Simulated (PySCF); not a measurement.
## How the method moves the gas-phase deprotonation enthalpies of `BP` (BH4P)

Coordinates in Å; atoms count from 1 in this order:
```
B    -0.8981   -0.0300   -0.0275
P     0.9025    0.0169   -0.4756
H    -1.5249    0.9999   -0.0023
H    -1.4543   -1.0964    0.0602
H     1.5266   -1.0374    0.2353
H     1.4532    1.1510    0.1702
```

All levels share the PBE0-D3(BJ)/ma-def2-SVP structures and the PBE0-D3(BJ)/ma-def2-SVP thermal terms; only the single-point energies (PySCF) change. Values are gas-phase deprotonation enthalpies (298 K, kJ/mol).

| level | P2 | B1 | time |
| --- | --- | --- | --- |
| MP2/ma-def2-TZVP | 1415 | 1670 | 3.4 s |
| CCSD(T)/ma-def2-TZVP | 1424 | 1670 | 36 s |
| M06-2X/ma-def2-TZVP | 1425 | 1671 | – |
| HF/ma-def2-TZVP | 1460 | 1711 | 0.83 s |

Times are wall times for all single points of a level on 1 thread of Arm Neoverse V2, a shared host; the dash marks the run that also made the structures.

Hartree-Fock leaves out electron correlation, so its deprotonation energies can be off by tens of kJ/mol.

The widest spread is that of P2: 45 kJ/mol, from 1415 to 1460.
